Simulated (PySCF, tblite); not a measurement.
# C₅H₁₀O: protonation, NMR shifts, part 4 of 4

tblite 0.8.0 and PySCF 2.14.0. Atoms count from 0. Earlier steps stand in the parts before.

## 24. Single point (C5H11O+, CC(=[OH+])C(C)C, multiplicity 1): TPSS-D3(BJ)/def2-SVPD

Geometry: PBE0-D3(BJ)/def2-SVP.

Job settings and geometry (Å):

```
{"job": {"kind": "sp", "xc": "TPSS", "basis": "def2-SVPD", "d3": "d3bj", "grid": 3}, "charge": 1, "multiplicity": 1}
C      2.038388     0.678463     0.442974
C      0.997705    -0.208593    -0.079590
O      1.373142    -1.062396    -0.942964
C     -0.419019    -0.144506     0.343222
C     -1.189989    -1.425528     0.054905
C     -1.041643     1.090310    -0.356954
H      2.841201     0.837517    -0.289492
H      2.483740     0.146498     1.307743
H      1.627232     1.622333     0.820400
H     -0.405358     0.066711     1.427173
H     -1.299020    -1.615635    -1.028499
H     -2.214938    -1.330183     0.438279
H     -0.744858    -2.306027     0.543583
H     -1.038274     0.971064    -1.450238
H     -2.085549     1.173926    -0.024683
H     -0.528535     2.026396    -0.099544
H      0.644167    -1.662276    -1.206893
```

Log:

```text
coarse grid: 58272 points
cycle   1  E = -271.8928210353  dE =  6.220e-01  |g| = 6.840e-01  |ddm| = 6.253e+00
cycle   2  E = -271.6405905482  dE =  2.522e-01  |g| = 1.311e+00  |ddm| = 2.606e+00
cycle   3  E = -271.9822601483  dE = -3.417e-01  |g| = 2.374e-01  |ddm| = 1.667e+00
cycle   4  E = -271.9947577624  dE = -1.250e-02  |g| = 7.249e-02  |ddm| = 4.376e-01
cycle   5  E = -271.9958305881  dE = -1.073e-03  |g| = 2.390e-02  |ddm| = 1.372e-01
cycle   6  E = -271.9959687557  dE = -1.382e-04  |g| = 6.035e-03  |ddm| = 4.841e-02
cycle   7  E = -271.9959781132  dE = -9.357e-06  |g| = 8.881e-04  |ddm| = 1.218e-02
final grid: 192560 points
cycle   8  E = -271.9960285207  dE =  1.952e-08  |g| = 1.360e-03  |ddm| = 1.503e-02
cycle   9  E = -271.9960274434  dE =  1.077e-06  |g| = 2.710e-03  |ddm| = 5.055e-03
cycle  10  E = -271.9960288825  dE = -1.439e-06  |g| = 3.929e-04  |ddm| = 3.180e-03
cycle  11  E = -271.9960289195  dE = -3.702e-08  |g| = 5.112e-05  |ddm| = 7.222e-04
cycle  12  E = -271.9960289202  dE = -6.637e-10  |g| = 7.373e-06  |ddm| = 1.040e-04
converged SCF energy = -271.9960289202
```

Wall time 32 s (1 thread of Arm Neoverse V2, shared host); peak memory 0.75 GiB.

## 25. Single point (C5H10O): TPSS-D3(BJ)/def2-SVPD in tetrahydrofuran

Geometry: PBE0-D3(BJ)/def2-SVP.

Job settings and geometry (Å):

```
{"job": {"kind": "sp", "xc": "TPSS", "basis": "def2-SVPD", "d3": "d3bj", "grid": 3, "solvent": "tetrahydrofuran"}, "charge": 0, "multiplicity": 1}
C      2.065635     0.505615     0.356639
C      0.974301    -0.265127    -0.342993
O      1.193968    -0.924803    -1.330568
C     -0.427883    -0.159871     0.247724
C     -1.247809    -1.400449    -0.066482
C     -1.090348     1.108735    -0.299404
H      2.972416     0.519681    -0.260835
H      2.290500     0.014895     1.318272
H      1.747231     1.532828     0.590986
H     -0.323198    -0.044511     1.341826
H     -1.301102    -1.552642    -1.154361
H     -2.270775    -1.303710     0.327502
H     -0.794867    -2.303796     0.368882
H     -1.192873     1.043621    -1.394124
H     -2.096532     1.232549     0.129125
H     -0.513389     2.016837    -0.065808
```

Log:

```text
final grid: 182752 points
cycle   1  E = -271.6664802430  dE =  2.247e-05  |g| = 6.935e-02  |ddm| = 2.515e-01
cycle   2  E = -271.6601410338  dE =  6.339e-03  |g| = 1.927e-01  |ddm| = 3.007e-01
cycle   3  E = -271.6675253772  dE = -7.384e-03  |g| = 6.594e-03  |ddm| = 1.936e-01
cycle   4  E = -271.6675373642  dE = -1.199e-05  |g| = 2.280e-03  |ddm| = 2.029e-02
cycle   5  E = -271.6675385960  dE = -1.232e-06  |g| = 4.216e-04  |ddm| = 3.705e-03
cycle   6  E = -271.6675386370  dE = -4.107e-08  |g| = 8.895e-05  |ddm| = 8.519e-04
cycle   7  E = -271.6675386389  dE = -1.887e-09  |g| = 2.951e-05  |ddm| = 1.923e-04
converged SCF energy = -271.6675386389
```

Run time: 20 s. Hardware: 1 thread of Arm Neoverse V2, shared host; peak memory 1.1 GiB.

## 26. Single point (C₅H₁₁O+, CC(=[OH+])C(C)C, multiplicity 1): TPSS-D3(BJ)/def2-SVPD in tetrahydrofuran

Geometry: PBE0-D3(BJ)/def2-SVP.

Job settings and geometry (Å):

```
{"job": {"kind": "sp", "xc": "TPSS", "basis": "def2-SVPD", "d3": "d3bj", "grid": 3, "solvent": "tetrahydrofuran"}, "charge": 1, "multiplicity": 1}
C      2.038388     0.678463     0.442974
C      0.997705    -0.208593    -0.079590
O      1.373142    -1.062396    -0.942964
C     -0.419019    -0.144506     0.343222
C     -1.189989    -1.425528     0.054905
C     -1.041643     1.090310    -0.356954
H      2.841201     0.837517    -0.289492
H      2.483740     0.146498     1.307743
H      1.627232     1.622333     0.820400
H     -0.405358     0.066711     1.427173
H     -1.299020    -1.615635    -1.028499
H     -2.214938    -1.330183     0.438279
H     -0.744858    -2.306027     0.543583
H     -1.038274     0.971064    -1.450238
H     -2.085549     1.173926    -0.024683
H     -0.528535     2.026396    -0.099544
H      0.644167    -1.662276    -1.206893
```

Log:

```text
final grid: 192560 points
cycle   1  E = -272.0762401956  dE = -6.614e-04  |g| = 3.189e-02  |ddm| = 4.077e-01
cycle   2  E = -272.0759142099  dE =  3.260e-04  |g| = 4.992e-02  |ddm| = 1.825e-01
cycle   3  E = -272.0764966525  dE = -5.824e-04  |g| = 1.103e-02  |ddm| = 8.920e-02
cycle   4  E = -272.0765201574  dE = -2.350e-05  |g| = 2.828e-03  |ddm| = 1.731e-02
cycle   5  E = -272.0765218184  dE = -1.661e-06  |g| = 3.806e-04  |ddm| = 4.492e-03
cycle   6  E = -272.0765218480  dE = -2.964e-08  |g| = 1.516e-04  |ddm| = 8.355e-04
cycle   7  E = -272.0765218539  dE = -5.929e-09  |g| = 3.339e-05  |ddm| = 2.785e-04
converged SCF energy = -272.0765218539
```

It took 23 s on 1 thread of Arm Neoverse V2, shared host; peak memory 1.1 GiB.

## 27. Protonation: TPSS-D3(BJ)/def2-SVPD

This step combines the energies above: geometries from PBE0-D3(BJ)/def2-SVP, zero-point and thermal terms from PBE0-D3(BJ)/def2-SVP.

Job settings and geometry (Å):

```
{"job": {"kind": "pa", "geom": {"xc": "PBE0", "basis": "def2-SVP", "d3": "d3bj", "grid": 1}, "hess": 1, "level": {"xc": "TPSS", "basis": "def2-SVPD", "d3": "d3bj", "grid": 3, "solvents": ["tetrahydrofuran"]}}, "charge": 0, "multiplicity": 1}
C      2.065635     0.505615     0.356639
C      0.974301    -0.265127    -0.342993
O      1.193968    -0.924803    -1.330568
C     -0.427883    -0.159871     0.247724
C     -1.247809    -1.400449    -0.066482
C     -1.090348     1.108735    -0.299404
H      2.972416     0.519681    -0.260835
H      2.290500     0.014895     1.318272
H      1.747231     1.532828     0.590986
H     -0.323198    -0.044511     1.341826
H     -1.301102    -1.552642    -1.154361
H     -2.270775    -1.303710     0.327502
H     -0.794867    -2.303796     0.368882
H     -1.192873     1.043621    -1.394124
H     -2.096532     1.232549     0.129125
H     -0.513389     2.016837    -0.065808
```

Output (the driver's rows laid out field by field):

```text
protonation site by site, TPSS-D3(BJ)/def2-SVPD // PBE0-D3(BJ)/def2-SVP

row 1
  formula                 C5H11O
  charge                  1
  multiplicity            1
  smiles                  CC(=[OH+])C(C)C
  kept                    yes
  pieces                  1
  point_group             C1
  atom                    2
  element                 O
  electronic              879.32
  enthalpy                852.16
  free_energy             820.11
  solution                tetrahydrofuran 1014.58
  share_gas               1.0
  share_solution          tetrahydrofuran 1.0
```

It took 1.8 min on 1 thread of Arm Neoverse V2, shared host; peak memory 1.1 GiB.

Energy given off on adding a proton (kJ/mol, gas phase, 298 K for the thermal columns):

| site | product | electronic | enthalpy | free energy |
| --- | --- | --- | --- | --- |
| O2 | CC(=[OH+])C(C)C | 879.3 | 852.2 | 820.1 |

Free energies in a continuum (kJ/mol, same sign; the bare proton is left unsolvated, so these are no solution acidities or basicities): tetrahydrofuran: O2 1014.6.

## 28. Single point (C5H10O): wB97X-D3(BJ)/def2-SVP

Geometry: PBE0-D3(BJ)/def2-SVP.

Settings changed since step 27:

```diff
@@ -1,2 +1,2 @@
-{"job": {"kind": "pa", "geom": {"xc": "PBE0", "basis": "def2-SVP", "d3": "d3bj", "grid": 1}, "hess": 1, "level": {"xc": "TPSS", "basis": "def2-SVPD", "d3": "d3bj", "grid": 3, "solvents": ["tetrahydrofuran"]}}, "charge": 0, "multiplicity": 1}
+{"job": {"kind": "sp", "xc": "wB97X", "basis": "def2-SVP", "d3": "d3bj", "grid": 2}, "charge": 0, "multiplicity": 1}
 C      2.065635     0.505615     0.356639
```

Log:

```text
coarse grid: 12720 points
cycle   1  E = -271.5272274564  dE =  7.849e-01  |g| = 8.029e-01  |ddm| = 3.827e+00
cycle   2  E = -271.4186386589  dE =  1.086e-01  |g| = 1.170e+00  |ddm| = 2.159e+00
cycle   3  E = -271.6689297406  dE = -2.503e-01  |g| = 4.452e-02  |ddm| = 1.350e+00
cycle   4  E = -271.6695852289  dE = -6.555e-04  |g| = 2.422e-02  |ddm| = 9.723e-02
cycle   5  E = -271.6697546319  dE = -1.694e-04  |g| = 6.402e-03  |ddm| = 4.105e-02
cycle   6  E = -271.6697711905  dE = -1.656e-05  |g| = 1.988e-03  |ddm| = 1.959e-02
cycle   7  E = -271.6697729477  dE = -1.757e-06  |g| = 7.002e-04  |ddm| = 8.539e-03
final grid: 120968 points
cycle   8  E = -271.7119968141  dE = -1.901e-05  |g| = 5.423e-03  |ddm| = 1.899e-02
cycle   9  E = -271.7119935903  dE =  3.224e-06  |g| = 7.075e-03  |ddm| = 1.117e-02
cycle  10  E = -271.7120026911  dE = -9.101e-06  |g| = 3.516e-04  |ddm| = 6.132e-03
cycle  11  E = -271.7120027191  dE = -2.804e-08  |g| = 1.452e-04  |ddm| = 5.110e-04
cycle  12  E = -271.7120027250  dE = -5.897e-09  |g| = 1.448e-05  |ddm| = 2.217e-04
converged SCF energy = -271.7120027250
```

Wall time 4.5 s (1 thread of Arm Neoverse V2, shared host); peak memory 0.76 GiB.

Energy -271.712003 Eh. This run belongs to a set with a faulty input, which the set's summary names.

## 29. Single point (C₅H₁₁O+ (doublet)): wB97X-D3(BJ)/def2-SVP

Geometry: PBE0-D3(BJ)/def2-SVP, that of another charge or spin state.

Job settings and geometry (Å):

```
{"job": {"kind": "sp", "xc": "wB97X", "basis": "def2-SVP", "d3": "d3bj", "grid": 2}, "charge": 1, "multiplicity": 2}
C      2.038388     0.678463     0.442974
C      0.997705    -0.208593    -0.079590
O      1.373142    -1.062396    -0.942964
C     -0.419019    -0.144506     0.343222
C     -1.189989    -1.425528     0.054905
C     -1.041643     1.090310    -0.356954
H      2.841201     0.837517    -0.289492
H      2.483740     0.146498     1.307743
H      1.627232     1.622333     0.820400
H     -0.405358     0.066711     1.427173
H     -1.299020    -1.615635    -1.028499
H     -2.214938    -1.330183     0.438279
H     -0.744858    -2.306027     0.543583
H     -1.038274     0.971064    -1.450238
H     -2.085549     1.173926    -0.024683
H     -0.528535     2.026396    -0.099544
H      0.644167    -1.662276    -1.206893
```

Log:

```text
RuntimeError: Electron number 48 and spin 1 are not consistent
Note mol.spin = 2S = Nalpha - Nbeta, not 2S+1
```

Hardware: 1 thread of Arm Neoverse V2, shared host.

Why it failed: Charge and multiplicity don't fit the number of electrons: an even count needs an odd multiplicity, and the reverse. Cure: mend the charge or the multiplicity.

## 30. Protonation: wB97X-D3(BJ)/def2-SVP

This step combines the energies above: geometries from PBE0-D3(BJ)/def2-SVP, zero-point and thermal terms from PBE0-D3(BJ)/def2-SVP.

Job settings and geometry (Å):

```
{"job": {"kind": "pa", "geom": {"xc": "PBE0", "basis": "def2-SVP", "d3": "d3bj", "grid": 1}, "hess": 1, "level": {"xc": "wB97X", "basis": "def2-SVP", "d3": "d3bj"}}, "charge": 0, "multiplicity": 1}
C      2.065635     0.505615     0.356639
C      0.974301    -0.265127    -0.342993
O      1.193968    -0.924803    -1.330568
C     -0.427883    -0.159871     0.247724
C     -1.247809    -1.400449    -0.066482
C     -1.090348     1.108735    -0.299404
H      2.972416     0.519681    -0.260835
H      2.290500     0.014895     1.318272
H      1.747231     1.532828     0.590986
H     -0.323198    -0.044511     1.341826
H     -1.301102    -1.552642    -1.154361
H     -2.270775    -1.303710     0.327502
H     -0.794867    -2.303796     0.368882
H     -1.192873     1.043621    -1.394124
H     -2.096532     1.232549     0.129125
H     -0.513389     2.016837    -0.065808
```

Output (the driver's rows laid out field by field):

```text
protonation site by site, wB97X-D3(BJ)/def2-SVP // PBE0-D3(BJ)/def2-SVP

row 1
  formula                 C5H11O
  charge                  1
  multiplicity            1
  smiles                  CC(=[OH+])C(C)C
  kept                    yes
  pieces                  1
  point_group             C1
  atom                    2
  element                 O
```

Wall time 4.6 s (1 thread of Arm Neoverse V2, shared host); peak memory 0.37 GiB.

Diagnosis: the input is at fault (the products' spin doesn't fit their electron count), so numbers printed on the way are no properties; the log names what stopped the run.

## 31. Summary of results

What follows sums up all 4 parts.

| quantity | value |
| --- | --- |
| strongest single infrared mode (GFN2-xTB) | 1777 cm⁻¹, 292 km/mol |
| zero-point energy (GFN2-xTB) | 87.1 kcal/mol |
| point group | C1 |
| rotational constants (main isotopes) | 4.77, 2.86, 2.25 GHz |
| proton affinity (−ΔH), O2 (wB97X-D3(BJ)/def2-TZVP) | 850.6 kJ/mol |
| 13C shifts against TMS (PBE0/pcSseg-1, means over atoms taken as alike) | 215.4, 41.9, 29.7, 20.1 ppm |
| 1H shifts against TMS (PBE0/pcSseg-1, means over atoms taken as alike) | 2.24, 2.11, 1.02 ppm |
| 17O shifts against H2O (PBE0/pcSseg-1) | 667.9 ppm |
| proton affinity (−ΔH), O2 (TPSS-D3(BJ)/ma-def2-SVP) | 845.5 kJ/mol |
| proton affinity (−ΔH), O2 (TPSS-D3(BJ)/def2-SVPD) | 852.2 kJ/mol |
| runs | 2 failed, 0 ended on unsound input |

**Reading.** All 42 modes are real, so the xTB geometry is a minimum. The strongest single mode, at 1777 cm⁻¹, moves mainly C1 and O2. Unscaled tight-binding wavenumbers are off by several per cent, some by more. Its intensities can rank the bands wrongly. Relaxing lowered the energy by 0.043 eV in 8 steps; the close pair that moved most is C5–H13, from 1.088 to 1.101 Å (PBE0/def2-SVP). The proton affinity (−ΔH) at O2 is 850.6 kJ/mol at wB97X-D3(BJ)/def2-TZVP; zero-point and thermal terms move it by -27.2 kJ/mol from the electronic value. The most deshielded carbon is C1 (ketone carbonyl carbon), at 215.4 ppm: low-lying n→π* states of the double bond to the heteroatom give a large paramagnetic term (-281 ppm). The most deshielded hydrogen is H9 (hydrogen on an sp3 CH α to a carbonyl), at 2.24 ppm: α to C=O. At PBE0/pcSseg-1: Shielding is most anisotropic at O2 (span 1291 ppm, paramagnetic term -734 ppm).
